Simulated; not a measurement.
A run for the program: R-CCSD(T)/aug-cc-pVDZ on H2O (SMILES O).

Input:
```yaml
crystal:
  periodic: [false, false, false]
  atoms:
    - {symbol: O, position_ang: [0.29613357, -0.40781588, -0.45556961]}
    - {symbol: H, position_ang: [0.14804266, -0.30083152, 0.49153528]}
    - {symbol: H, position_ang: [0.36417934, 0.48595779, -0.80543527]}
basis:
  gaussian:
    orbitals: aug-cc-pVDZ
magnetization: {spin_polarized: false}
correlation: {method: ccsd_t, electrons: outside_noble_gas}
scf: {lower_state_search: off}
```

Program output:

```
WARN dft: RAYON_NUM_THREADS=2 ignored (pool sized by the plan → 2); use --threads N
Functional definition: HF
these checks for a lower state are left out or cut short: stability, starts, cluster_reference, orbital_swaps, neighbouring_geometries, increment
integrals: 0.01 GiB planned
385 factors; integrals over basis functions are off by at most 7.8e-4 eV
mean field: 0.05 GiB planned
mean field evaluation 1: about -2067.3134 eV, gradient 3.3e1 eV
mean field evaluation 2: about -2067.3127 eV, gradient 3.3e1 eV
mean field evaluation 4: about -2069.1738 eV, gradient 1.5e0 eV
mean field evaluation 8: about -2069.1816 eV, gradient 5.8e-4 eV
mean field -2069.18157148 eV, -76.0410202101 hartree, gradient 2.0e-6 eV, S^2 0.000000; 0 other end points of the search recorded, 0 dependent functions left out
1 core orbitals not correlated
reference -2069.18157148 eV, -76.0410202101 hartree; 4, 4 occupied and 36, 36 virtual orbitals, 385 factors
second order -5.98184083 eV of doubles, -0.00000000 eV of singles
coupled cluster: 0.07 GiB planned
cycle   1  -6.03879740 eV  change   -5.7e-2 eV  update   5.2e-2
cycle   2  -6.15925469 eV  change   -1.2e-1 eV  update   1.4e-2
cycle   3  -6.19540081 eV  change   -3.6e-2 eV  update   7.0e-3
cycle   4  -6.19282119 eV  change    2.6e-3 eV  update   1.2e-3
cycle   5  -6.19253896 eV  change    2.8e-4 eV  update   4.0e-4
cycle   6  -6.19265833 eV  change   -1.2e-4 eV  update   1.1e-4
cycle   7  -6.19261489 eV  change    4.3e-5 eV  update   3.5e-5
cycle   8  -6.19260477 eV  change    1.0e-5 eV  update   1.0e-5
cycle   9  -6.19260475 eV  change    2.3e-8 eV  update   3.5e-6
perturbative correction -0.14279448 eV, -0.0052476004 hartree
Total energy: -2075.51697071 eV, -76.2738418375 hartree
Checks for a lower state left out: stability, starts, cluster_reference, orbital_swaps, neighbouring_geometries, increment
```

The calculation finished and met its thresholds.

Cost: roughly 0.7 core-seconds.
